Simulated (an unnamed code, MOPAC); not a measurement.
Gas-phase reaction in SMILES: n1c[c-]ccc1 -> [c-]1ccncc1

Wanted: isomerisation energy (enthalpy at 298 K), in kcal/mol. Conventions: dispersion terms only where a functional's name holds one; spin-orbit terms left out; non-relativistic. First-principles rows: single points at B3LYP-D3(BJ) geometries (unnamed code), with unscaled harmonic terms from B3LYP/6-31G* at its own minima. Semi-empirical rows: MOPAC heats of formation at their own minima for 298 K. Anions need diffuse functions, which STO-3G, LANL2DZ, def2-SVP, cc-pVDZ and Pople sets without + lack. The Hartree-Fock reference of [c-]1cccnc1, [c-]1ccncc1 is unstable towards a lower, spin-broken solution.

```tsv
species	coefficient	E at HF/STO-3G (unnamed code), Eh	E at B3LYP/def2-TZVPD (unnamed code), Eh	H(298 K) - E, kcal/mol	heat of formation at PM3 (MOPAC), kcal/mol
[c-]1cccnc1	-1	-242.84299	-247.73941	49.65	51.11
[c-]1ccncc1	+1	-242.84653	-247.74277	49.68	50.27
```

 1 Eh = 627.5095 kcal/mol.

Work the quantity out at each level.


- HF/STO-3G: the sum of coefficient times E is -0.00354 Eh, or -2.22 kcal/mol; the thermal terms add 0.03. Result: -2.2 kcal/mol.
- B3LYP/def2-TZVPD: the sum of coefficient times E is -0.00336 Eh, or -2.11 kcal/mol; the thermal terms add 0.03. Result: -2.1 kcal/mol.
- PM3: the sum of coefficient times heat of formation is -0.84 kcal/mol; it needs no thermal term.
